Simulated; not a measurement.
The first iterations of a band of BH4N + H2 (8 atoms, charge 0, multiplicity 1).

Method: RKS PBE0-D4/def2-SVP.

```json
{"movable images": "5", "climbing image": "yes", "spring": "5.0 eV/Å²", "optimiser": "quadratic models (default)", "start path": "through a guess of the saddle point", "force threshold": "0.03 eV/Å", "iteration limit": "60", "end points": "relaxed"}
```

Image 0:

```xyz
8
Properties=species:S:1:pos:R:3
B 0.107 -0.848 0.246
N 0.027 -0.211 1.478
H -0.843 -0.074 1.977
H 0.835 0.143 1.974
H 1.190 -0.980 -0.277
H -0.908 -1.251 -0.274
H -0.423 3.264 1.188
H -0.326 2.514 1.090
```

Image 6:

```xyz
8
Properties=species:S:1:pos:R:3
B 0.069 0.240 0.103
N -0.150 0.396 1.716
H -0.445 -0.487 2.135
H 0.713 0.686 2.179
H 0.961 -0.589 -0.027
H -1.009 -0.139 -0.338
H 0.386 1.355 -0.293
H -0.864 1.094 1.926
```

| iteration | highest image above the first end (eV) | largest band force component (eV/Å) |
| --- | --- | --- |
| 1 | 3.292 | 11.715 |
| 2 | 2.238 | 3.085 |
| 3 | 2.019 | 8.577 |
| 4 | 1.781 | 1.540 |
| 5 | 1.253 | 2.235 |
| 6 | 0.932 | 1.370 |

Does the band converge within its limit, and where does its top end?

The forces met the threshold. It ended after 18 iterations with the highest image 1.440 eV above the first end. Neighbouring images differ by up to 1.5 eV, so the band resolves the path poorly. A vibrational analysis at the climbing image gives one clearly imaginary mode, 1286i cm⁻¹: a first-order saddle point. The orbitals stay closed-shell, which can raise the energy where a bond breaks towards radicals; this wasn't checked here.

The run took 89 s on 1 thread of AMD EPYC 7R43 64-Core Processor (Zen 3) (shared host), peak memory 0.11 GiB.
